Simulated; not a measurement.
Job for the program: R-CCSD(T)/aug-cc-pV(D+d)Z on CHN (SMILES C#N) with ghost functions. Files ending in .json are basis or fitting sets from the Basis Set Exchange.

Input:
```yaml
crystal:
  periodic: [false, false, false]
  atoms:
    - {symbol: C, position_ang: [0.01579818, 0.11157820, 4.61020000]}
    - {symbol: N, position_ang: [1.02448437, -0.42843449, 4.68159111]}
    - {symbol: H, position_ang: [-0.92177482, 0.61162642, 4.52077148]}
basis:
  gaussian:
    orbitals: aug-cc-pV_D+d_Z.json
    ghost_atoms:
      - {symbol: C, position_ang: [0.54166539, -0.45954345, 1.10028371]}
      - {symbol: Cl, position_ang: [-1.00396213, 0.40608183, 1.41868456]}
      - {symbol: H, position_ang: [0.30404854, -1.39275859, 0.59959812]}
      - {symbol: H, position_ang: [1.15361952, 0.17352821, 0.46564768]}
      - {symbol: H, position_ang: [1.02877986, -0.64237881, 2.05279912]}
magnetization: {spin_polarized: false}
correlation: {method: ccsd_t, electrons: outside_noble_gas}
scf: {lower_state_search: off}
```

The head of its log:

```
WARN dft: RAYON_NUM_THREADS=1 ignored (pool sized by the plan → 1); use --threads N
Functional definition: HF
these checks for a lower state are left out or cut short: stability, starts, cluster_reference, orbital_swaps, neighbouring_geometries, increment
integrals: 0.27 GiB planned
1114 factors; integrals over basis functions are off by at most 1.2e-3 eV
mean field: 0.25 GiB planned
mean field evaluation 1: about -2525.6898 eV, gradient 2.8e1 eV
mean field evaluation 2: about -2525.6926 eV, gradient 2.8e1 eV
mean field evaluation 4: about -2527.5857 eV, gradient 2.6e0 eV
mean field evaluation 8: about -2527.6155 eV, gradient 1.3e-4 eV
mean field -2527.61554817 eV, -92.8881581158 hartree, gradient 1.1e-6 eV, S^2 0.000000; 0 other end points of the search recorded, 0 dependent functions left out
2 core orbitals not correlated
reference -2527.61554817 eV, -92.8881581158 hartree; 5, 5 occupied and 130, 130 virtual orbitals, 1114 factors
```

**Question.** Give the final energy of this run.

**Answer.** -93.2033 hartree (reference determinant -92.8882, T1 diagnostic 0.014).
